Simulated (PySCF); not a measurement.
The vertical singlet excitations below were computed for one of the candidates. Level of theory: PySCF 2.14.0, density-fitted response routines, TDDFT CAM-B3LYP/def2-SVPD, vertical, gas phase, core orbitals frozen in the response. Geometries: GFN2-xTB, one conformer each.

```csv
state,E (eV),f
S1,5.98,0.0003
S2,6.78,0.011
S3,6.85,0.0009
S4,7.43,0.020
S5,8.24,0.035
S6,8.44,0.0085
S7,8.81,0.026
S8,9.08,0.090
```

Triplets computed (Tamm–Dancoff): 5.71, 6.58, 6.72 eV.

Question: Which candidate is it? All have the formula C3H7N.
A. `C[C@@H]1CN1`
B. `C/N=C\C`
C. `C1CNC1`

Answer: C. Its S1 lies at 5.98 eV; the nearest of the others has S1 at 6.74 eV. S1 is HOMO→LUMO (77%), HOMO→LUMO+1 (19%). Löwdin shares by element: HOMO nitrogen 58%, carbon 20% or more, hydrogen 5% or more (atoms not listed hold the other 17%); LUMO carbon 47%, hydrogen 10% or more (atoms not listed hold the other 43%). At the same level the other candidates give, for their lowest levels:
- `C/C=N\C`: 4.99 eV (f 0.002); 6.63 eV (f 0.018); 7.55 eV (f 0.003); 7.77 eV (f 0.011); 7.96 eV (f 0.007); T1 4.21 eV; HOMO -8.21, LUMO 1.34 eV
- `C[C@@H]1CN1`: 6.74 eV (f 0.008); 7.35 eV (f 0.020); 7.59 eV (f 0.016); 7.88 eV (f 0.013); 8.59 eV (f 0.046); T1 6.50 eV; HOMO -8.34, LUMO 1.48 eV

Time and hardware: 3 timed runs behind this (TDDFT CAM-B3LYP/def2-SVPD; inputs of 11 atoms) took 9.5 to 11 s of wall time each, on one thread (processor not recorded).
